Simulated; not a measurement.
# C3HClF+: an energy map over two coordinates

How does the energy of C3HClF, SMILES F[C+]=C=CCl, charge +1 change over two coordinates at once? A grid of runs gives the map.

Method: RKS BHLYP-D4/def2-SVP; program: unnamed code.

## 1. The system as given

SMILES `F[C+]=C=CCl`, 6 atoms, charge 1, spin multiplicity 1.

Atoms are counted from 1 here; the program's logs count them from 0.

Bond lengths: F1–C2 1.240 Å, C2–C3 1.238 Å, C3–C4 1.370 Å, C4–Cl5 1.659 Å, C4–H6 1.110 Å. Angles: F1–C2–C3 179.5°, C2–C3–C4 177.5°, C3–C4–Cl5 123.4°, C3–C4–H6 120.8°, Cl5–C4–H6 115.8°.

As a file:

```tsv
atom	x (Å)	y (Å)	z (Å)
F1	-0.33112	-2.75657	0.29895
C2	-0.17267	-1.53250	0.18277
C3	-0.01995	-0.31033	0.05870
C4	0.18319	1.04131	-0.03003
Cl5	-0.46997	1.98633	-1.22718
H6	0.81051	1.57176	0.71680
```

This geometry comes from a loose relaxation at PBE in a small basis, which is not shown.

## 2. Relaxing the molecule

File input.yaml:

```yaml
crystal:
  periodic: [false, false, false]
  atoms:
    - { symbol: F, position_ang: [-0.331122, -2.756573, 0.298949] }
    - { symbol: C, position_ang: [-0.172674, -1.532503, 0.182766] }
    - { symbol: C, position_ang: [-0.01995, -0.310325, 0.058703] }
    - { symbol: C, position_ang: [0.183193, 1.041312, -0.030035] }
    - { symbol: Cl, position_ang: [-0.469968, 1.98633, -1.227181] }
    - { symbol: H, position_ang: [0.81051, 1.571759, 0.716797] }
total_charge: 1
basis:
  gaussian: { orbitals: def2-SVP }
hamiltonian:
  xc: { name: BHLYP }
  dispersion: d4
output:
  forces: true
relax:
  f_tol: 0.003
  max_steps: 120
```

Command:

```bash
dft run input.yaml --threads 1 --pin off --max-ram 2560MiB --backend cpu --events-out ev --progress --plain --runs-dir out
```

What it wrote, shortened:

```text
Warning: RAYON_NUM_THREADS=1 ignored (pool sized by the plan → 1); use --threads N
[...]
Functional definition: BHLYP
[...]
862 factors; integrals over basis functions are off by at most 2.8e-4 eV
[...]
mean field -18342.96453565 eV, -674.0915133773 hartree, gradient 1.2e-5 eV, S^2 0.000000; 0 other end points of the search recorded, 0 dependent functions left out
[...]
reference -18342.96465822 eV, -674.0915178818 hartree; 22, 22 occupied and 57, 57 virtual orbitals, 862 factors
relax step   1: F+E_penalty+E_count = -18343.08616271 eV  Δ(F+E_penalty+E_count) = +0.000e0 eV  max|allowed force component| = 1.970e0 eV/Å  Δτ_max = 0.0000 Å  (32 SCF iters, accepted)
[...]
relax step   3: F+E_penalty+E_count = -18343.15075447 eV  Δ(F+E_penalty+E_count) = -3.558e-3 eV  max|allowed force component| = 1.280e-1 eV/Å  Δτ_max = 0.0079 Å  (30 SCF iters, accepted)
[...]
relax step   5: F+E_penalty+E_count = -18343.15099720 eV  Δ(F+E_penalty+E_count) = -2.427e-4 eV  max|allowed force component| = 6.706e-2 eV/Å  Δτ_max = 0.0041 Å  (30 SCF iters, accepted)
[...]
relax step   7: F+E_penalty+E_count = -18343.15115238 eV  Δ(F+E_penalty+E_count) = -5.720e-5 eV  max|allowed force component| = 1.498e-2 eV/Å  Δτ_max = 0.0055 Å  (39 SCF iters, accepted)
[...]
relax step   8: F+E_penalty+E_count = -18343.15116057 eV  Δ(F+E_penalty+E_count) = -8.190e-6 eV  max|allowed force component| = 1.271e-2 eV/Å  Δτ_max = 0.0007 Å  (28 SCF iters, accepted)
[...]
relax step   9: F+E_penalty+E_count = -18343.15116291 eV  Δ(F+E_penalty+E_count) = -2.346e-6 eV  max|allowed force component| = 2.583e-3 eV/Å  Δτ_max = 0.0003 Å  (24 SCF iters, accepted)
862 factors; integrals over basis functions are off by at most 2.5e-4 eV
mean field -18343.02826083 eV, -674.0938552343 hartree, gradient 3.7e-5 eV, S^2 0.000000; 1 other end points of the search recorded, 0 dependent functions left out
[...]
reference -18343.02838264 eV, -674.0938597108 hartree; 22, 22 occupied and 57, 57 virtual orbitals, 862 factors
Total energy: -18343.15128472 eV, -674.0983762790 hartree
Atom 0 at    -0.328928    -2.715248     0.290731 Å, force    -0.000289    -0.000841     0.000009 eV/Å
Atom 1 at    -0.170242    -1.508598     0.179449 Å, force     0.000294     0.000188     0.000051 eV/Å
Atom 2 at    -0.015189    -0.312369     0.065829 Å, force    -0.000063     0.000735    -0.000210 eV/Å
Atom 3 at     0.181276     1.031275    -0.030002 Å, force     0.002162     0.001920     0.002583 eV/Å
Atom 4 at    -0.466645     1.955869    -1.213760 Å, force    -0.000051    -0.000259     0.000005 eV/Å
Atom 5 at     0.799716     1.549071     0.707752 Å, force    -0.002053    -0.001743    -0.002437 eV/Å
Dipole moment:     0.205290     0.118633     0.259825 e Å
```

Wall time 80 s (1 thread of Intel Xeon at 2.50GHz (Skylake/Cascade Lake), shared host); peak memory 0.15 GiB.

The steps of the relaxation: (the energy doesn't fall at every step)

```tsv
step	energy from step 1 (eV)	largest force component (eV/Å)
1	0.0000	1.9702
2	-0.0610	0.4219
3	-0.0646	0.1280
4	-0.0604	0.2918
5	-0.0648	0.0671
6	-0.0649	0.0243
7	-0.0650	0.0150
8	-0.0650	0.0127
9	-0.0650	0.0026
```

Bond lengths before and after, largest changes first:

```tsv
bond	before (Å)	after (Å)	change (Å)
C2–C3	1.238	1.212	-0.026
C4–Cl5	1.659	1.636	-0.023
F1–C2	1.240	1.222	-0.018
C4–H6	1.110	1.093	-0.017
C3–C4	1.370	1.361	-0.008
```

## 3. Plan of the scan

First coordinate, angle C2–C3–C4 (carried through 180): 9 values from 140 to 220 °. Second coordinate, change of the bonds C3–C2, C3–C4, all alike: 9 values from −0.142 to 0.219 Å.

Nothing else is relaxed (all other coordinates rigid). Energies count from the relaxed molecule at the same level. Points are written as (first, second).

Below, 3 of the grid's runs; all are launched alike.

## 4. The run at (170°, 0.129 Å)

File input.yaml:

```yaml
crystal:
  periodic: [false, false, false]
  atoms:
    - { symbol: F, position_ang: [-0.342341, -2.818732, 0.488308] }
    - { symbol: C, position_ang: [-0.185115, -1.623346, 0.288557] }
    - { symbol: C, position_ang: [-0.015189, -0.312369, 0.065829] }
    - { symbol: C, position_ang: [0.200369, 1.162263, 0.06961] }
    - { symbol: Cl, position_ang: [-0.43674, 2.170278, -1.050194] }
    - { symbol: H, position_ang: [0.811689, 1.625131, 0.848649] }
total_charge: 1
basis:
  gaussian: { orbitals: def2-SVP }
hamiltonian:
  xc: { name: BHLYP }
  dispersion: d4
output:
  forces: true
```

Command:

```bash
dft run input.yaml --threads 1 --pin off --max-ram 2560MiB --backend cpu --events-out ev --progress --plain --runs-dir out
```

What it wrote, shortened:

```text
Warning: RAYON_NUM_THREADS=1 ignored (pool sized by the plan → 1); use --threads N
[...]
[... 1 set-up line as earlier in the session ...]
[...]
780 factors; integrals over basis functions are off by at most 9.9e-4 eV
[...]
mean field -18341.91773034 eV, -674.0530439915 hartree, gradient 8.0e-5 eV, S^2 0.000000; 0 other end points of the search recorded, 0 dependent functions left out
[...]
reference -18341.91785646 eV, -674.0530486266 hartree; 22, 22 occupied and 57, 57 virtual orbitals, 780 factors
Total energy: -18342.03481606 eV, -674.0573468125 hartree
Atom 0 at    -0.342341    -2.818732     0.488308 Å, force    -0.027761     0.163005    -0.172229 eV/Å
Atom 1 at    -0.185115    -1.623346     0.288557 Å, force     1.328710     9.572278    -1.414665 eV/Å
Atom 2 at    -0.015189    -0.312369     0.065829 Å, force    -0.527829    -4.544663     1.652102 eV/Å
Atom 3 at     0.200369     1.162263     0.069610 Å, force    -0.868374    -4.641018    -0.273719 eV/Å
Atom 4 at    -0.436740     2.170278    -1.050194 Å, force     0.077433    -0.327352     0.161541 eV/Å
Atom 5 at     0.811689     1.625131     0.848649 Å, force     0.017820    -0.222250     0.046970 eV/Å
Dipole moment:     0.195625     0.108529     0.265354 e Å
```

Run time: 6.4 s. Hardware: 1 thread of Intel Xeon at 2.50GHz (Skylake/Cascade Lake), shared host; peak memory 0.14 GiB.

On the map this point reads 108 kJ/mol.

## 5. Point (190°, −0.051 Å)

File input.yaml:

```yaml
crystal:
  periodic: [false, false, false]
  atoms:
    - { symbol: F, position_ang: [-0.323698, -2.674902, 0.044343] }
    - { symbol: C, position_ang: [-0.164368, -1.463283, 0.056991] }
    - { symbol: C, position_ang: [-0.015189, -0.312369, 0.065829] }
    - { symbol: C, position_ang: [0.171849, 0.96499, -0.158399] }
    - { symbol: Cl, position_ang: [-0.492047, 1.766339, -1.420557] }
    - { symbol: H, position_ang: [0.799509, 1.553914, 0.51545] }
total_charge: 1
basis:
  gaussian: { orbitals: def2-SVP }
hamiltonian:
  xc: { name: BHLYP }
  dispersion: d4
output:
  forces: true
```

Command:

```bash
dft run input.yaml --threads 1 --pin off --max-ram 2560MiB --backend cpu --events-out ev --progress --plain --runs-dir out
```

What it wrote, shortened:

```text
Warning: RAYON_NUM_THREADS=1 ignored (pool sized by the plan → 1); use --threads N
[...]
[... 1 set-up line as earlier in the session ...]
[...]
775 factors; integrals over basis functions are off by at most 1.2e-3 eV
[...]
mean field -18342.74085876 eV, -674.0832934032 hartree, gradient 3.8e-5 eV, S^2 0.000000; 0 other end points of the search recorded, 0 dependent functions left out
[...]
reference -18342.74097999 eV, -674.0832978581 hartree; 22, 22 occupied and 57, 57 virtual orbitals, 775 factors
Total energy: -18342.86726117 eV, -674.0879386062 hartree
Atom 0 at    -0.323698    -2.674902     0.044343 Å, force     0.042323    -0.070654     0.101606 eV/Å
Atom 1 at    -0.164368    -1.463283     0.056991 Å, force    -0.904843    -6.494636     0.110237 eV/Å
Atom 2 at    -0.015189    -0.312369     0.065829 Å, force     0.294204     3.156114     0.006848 eV/Å
Atom 3 at     0.171849     0.964990    -0.158399 Å, force     0.608497     3.200937    -0.072121 eV/Å
Atom 4 at    -0.492047     1.766339    -1.420557 Å, force    -0.039259     0.095747    -0.084611 eV/Å
Atom 5 at     0.799509     1.553914     0.515450 Å, force    -0.000922     0.112492    -0.061958 eV/Å
Dipole moment:     0.210769     0.137640     0.253236 e Å
```

Wall time 5.7 s (1 thread of Intel Xeon at 2.50GHz (Skylake/Cascade Lake), shared host); peak memory 0.14 GiB.

On the map this point reads 27 kJ/mol.

## 6. Point (180°, −0.006 Å)

File input.yaml:

```yaml
crystal:
  periodic: [false, false, false]
  atoms:
    - { symbol: F, position_ang: [-0.32854, -2.712253, 0.255662] }
    - { symbol: C, position_ang: [-0.169666, -1.504153, 0.161753] }
    - { symbol: C, position_ang: [-0.015189, -0.312369, 0.065829] }
    - { symbol: C, position_ang: [0.180218, 1.023866, -0.048853] }
    - { symbol: Cl, position_ang: [-0.469885, 1.93163, -1.244383] }
    - { symbol: H, position_ang: [0.800003, 1.552039, 0.680366] }
total_charge: 1
basis:
  gaussian: { orbitals: def2-SVP }
hamiltonian:
  xc: { name: BHLYP }
  dispersion: d4
output:
  forces: true
```

Command:

```bash
dft run input.yaml --threads 1 --pin off --max-ram 2560MiB --backend cpu --events-out ev --progress --plain --runs-dir out
```

What it wrote, shortened:

```text
Warning: RAYON_NUM_THREADS=1 ignored (pool sized by the plan → 1); use --threads N
[...]
[... 1 set-up line as earlier in the session ...]
[...]
776 factors; integrals over basis functions are off by at most 1.2e-3 eV
[...]
mean field -18343.02408190 eV, -674.0937016614 hartree, gradient 4.2e-5 eV, S^2 0.000000; 0 other end points of the search recorded, 0 dependent functions left out
[...]
reference -18343.02420352 eV, -674.0937061311 hartree; 22, 22 occupied and 57, 57 virtual orbitals, 776 factors
Total energy: -18343.14748623 eV, -674.0982366870 hartree
Atom 0 at    -0.328540    -2.712253     0.255662 Å, force     0.006130    -0.009074     0.018041 eV/Å
Atom 1 at    -0.169666    -1.504153     0.161753 Å, force    -0.096083    -0.658395     0.058785 eV/Å
Atom 2 at    -0.015189    -0.312369     0.065829 Å, force     0.030794     0.318119    -0.089137 eV/Å
Atom 3 at     0.180218     1.023866    -0.048853 Å, force     0.066597     0.325893     0.029342 eV/Å
Atom 4 at    -0.469885     1.931630    -1.244383 Å, force    -0.004885     0.011252    -0.009469 eV/Å
Atom 5 at     0.800003     1.552039     0.680366 Å, force    -0.002553     0.012204    -0.007562 eV/Å
Dipole moment:     0.206089     0.121794     0.258457 e Å
```

Run time: 8.2 s. Hardware: 1 thread of Intel Xeon at 2.50GHz (Skylake/Cascade Lake), shared host; peak memory 0.14 GiB.

Energy on the map's scale: 0.37 kJ/mol.

## 7. All points together

81 points were computed. Energies in kJ/mol, from the relaxed molecule at the same level:

```
change of the bonds C3–C2, C3–C4, all alike (Å) ↓, angle C2–C3–C4 (carried through 180) (°) →  140  150  160  170  180  190  200  210  220
                                                                                        0.219  264  264  264  265  265  265  265  265  266
                                                                                        0.174  187  184  182  181  180  181  183  186  191
                                                                                        0.129  122  115  110  108  107  108  112  117  127
                                                                                        0.084   72   61   54   50   49   51   56   65   78
                                                                                        0.039   42   28   18   13   12   14   21   32   49
                                                                                       −0.006   38   21    9    2    0    4   12   26   47
                                                                                       −0.051   69   48   34   25   23   27   38   55   79
                                                                                       −0.096  142  118  102   92   90   95  107  126  154
                                                                                       −0.142  274  247  228  217  215  220  234  256  287
```

The largest force on an atom (eV/Å) at each point:

| change of the bonds C3–C2, C3–C4, all alike (Å) ↓, angle C2–C3–C4 (carried through 180) (°) → | 140 | 150 | 160 | 170 | 180 | 190 | 200 | 210 | 220 |
| --- | --- | --- | --- | --- | --- | --- | --- | --- | --- |
| 0.219 | 11.6 | 12.3 | 12.7 | 13.0 | 13.1 | 13.0 | 12.6 | 12.1 | 11.5 |
| 0.174 | 10.3 | 11.0 | 11.4 | 11.7 | 11.7 | 11.6 | 11.3 | 10.8 | 10.2 |
| 0.129 | 8.5 | 9.1 | 9.5 | 9.8 | 9.8 | 9.7 | 9.4 | 9.0 | 8.3 |
| 0.084 | 5.9 | 6.5 | 6.9 | 7.2 | 7.3 | 7.1 | 6.8 | 6.4 | 5.8 |
| 0.039 | 2.8 | 3.1 | 3.5 | 3.7 | 3.8 | 3.7 | 3.4 | 3.0 | 2.9 |
| −0.006 | 1.9 | 1.4 | 1.0 | 0.7 | 0.7 | 0.8 | 1.1 | 1.5 | 2.1 |
| −0.051 | 7.6 | 7.1 | 6.7 | 6.5 | 6.4 | 6.6 | 6.8 | 7.3 | 7.8 |
| −0.096 | 14.9 | 14.4 | 14.1 | 13.9 | 13.8 | 13.9 | 14.2 | 14.6 | 15.1 |
| −0.142 | 24.4 | 24.0 | 23.6 | 23.5 | 23.4 | 23.5 | 23.8 | 24.1 | 24.7 |

## 8. Summary of results

```
                       quantity                                                                         value
                   lowest point                                                 (180°, −0.006 Å), 0.37 kJ/mol
         highest computed point                                 (220°, −0.142 Å), 287 kJ/mol above the lowest
largest force on an atom (eV/Å)  0.7 at (180°, −0.006 Å) to 24.7 at (220°, −0.142 Å); 0.7 at the lowest point
        time for the whole task                                               16 min on 1 thread, shared host
```

What this shows: The lowest computed point is at (180°, −0.006 Å), 0.37 kJ/mol from the relaxed molecule at the same level. The grid is coarse, so the true minimum lies between grid points and may sit elsewhere than the lowest one. It is the only kind of minimum in the scanned range. The highest computed point, (220°, −0.142 Å), lies 287 kJ/mol above the lowest. Round the minimum the two coordinates are nearly uncoupled.
